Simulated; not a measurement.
Input file:

```yaml
crystal:
  periodic: [false, false, false]
  atoms:
    - {symbol: Al, position_ang: [-1.092579, 0.000000, 0.000000]}
    - {symbol: H, position_ang: [-1.885503, 1.373384, 0.000000]}
    - {symbol: H, position_ang: [-1.885503, -1.373384, 0.000000]}
    - {symbol: H, position_ang: [0.722421, 0.000000, 0.000000]}
    - {symbol: F, position_ang: [1.713421, 0.000000, 0.000000]}
basis:
  gaussian: {orbitals: cc-pVDZ}
magnetization: {spin_polarized: false, initial_magnetization: 1}
hamiltonian: {xc: hf}
output: {orbitals: {seedname: orbitals}}
```

```sh
$ dft run in.yaml --threads 1 --pin off --events-out ev --progress --plain --max-ram 2393MiB
```

Task: Roughly how long does this take on 1 thread of Arm Neoverse V1, shared host, and how much host memory?

Result: 0.27 s wall and 0.17 GiB.

```
437 factors; integrals over basis functions are off by at most 1.8e-3 eV
mean field evaluation 1: about -9332.0948 eV, gradient 2.5e1 eV
mean field evaluation 2: about -9332.1161 eV, gradient 2.5e1 eV
mean field evaluation 4: about -9333.8246 eV, gradient 1.6e0 eV
mean field evaluation 8: about -9333.8549 eV, gradient 8.0e-2 eV
mean field evaluation 16: about -9333.8550 eV, gradient 2.3e-5 eV
mean field -9333.85496945 eV, -343.0128434133 hartree, gradient 2.3e-5 eV, S^2 0.750000; 0 other end points of the search recorded, 0 dependent functions left out
reference -9333.85496945 eV, -343.0128434133 hartree; 13, 12 occupied and 34, 35 virtual orbitals, 437 factors
Total energy: -9333.85496945 eV, -343.0128434133 hartree
```
